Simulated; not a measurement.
H3SSi, SMILES [SiH3][S]: a test of scalar relativity, run with the DFT code, driven from Python.

`x2c.py`
```python
# -*- coding: utf-8 -*-
"""H3SSi with and without the spin-free two-component Hamiltonian."""

import warnings

import dft as az
import numpy as np

warnings.simplefilter("ignore", az.DeckWarning)

geometry_ang = [
    ("Si", (-0.0867, -0.0281, -0.0081)),
    ("S", (1.9366, -0.3612, 0.2477)),
    ("H", (-0.9333, -0.6644, 1.0401)),
    ("H", (-0.4868, -0.4926, -1.3477)),
    ("H", (-0.38, 1.4726, 0.0266)),
]
h3ssi = az.Crystal.molecule()
for symbol, xyz in geometry_ang:
    h3ssi = h3ssi.atom(symbol, xyz)

setup = (
    h3ssi.calculation()
    .functional("PBE0", dispersion="d3bj")
    .spin("collinear", total=1)
    .forces()
)
# a set contracted for a scalar-relativistic Hamiltonian goes with the relativistic run
sets = {"none": "cc-pVTZ", "scalar": "cc-pVTZ-DK"}
found = {kind: setup.basis(gaussian=basis).pseudopotentials(relativity=kind).run(threads=1, pin="off").report for kind, basis in sets.items()}
for kind, each in found.items():
    dipole = 4.803205 * np.linalg.norm(each["charge_distribution"]["dipole_moment_e_ang"])
    print(f"{kind:7s} E = {each['free_energy_ev']:.4f} eV  dipole {dipole:.3f} D  largest force component {np.abs(each['forces_ev_ang']).max():.4f} eV/A")
print(f"relativity lowers the total energy by {found['none']['free_energy_ev'] - found['scalar']['free_energy_ev']:.3f} eV")
```

What does scalar relativity change in the total energy and in the dipole?

The total moves by -46.2 eV, nearly all in the cores, and the dipole from 0.80 to 0.78 D.

The run itself:

Output of `python x2c.py`:
```text
none    E = -18754.7442 eV  dipole 0.798 D  largest force component 1.2494 eV/A
scalar  E = -18800.9041 eV  dipole 0.785 D  largest force component 1.2521 eV/A
relativity lowers the total energy by 46.160 eV
```

Caveats:
- Total energies depend on the basis set; only differences at equal settings carry meaning.
- The geometry is a force-field or estimated start, not a minimum of this method. The basis set changes with the Hamiltonian (a set recontracted for scalar relativity), and most of the change in the total lies in the cores.
- The run takes the species as open-shell (spin multiplicity 2), which needn't be its ground state.
- Wall time of the script: 26 s on 1 thread of Arm Neoverse V2, with other jobs on the host, peak memory 0.36 GiB.
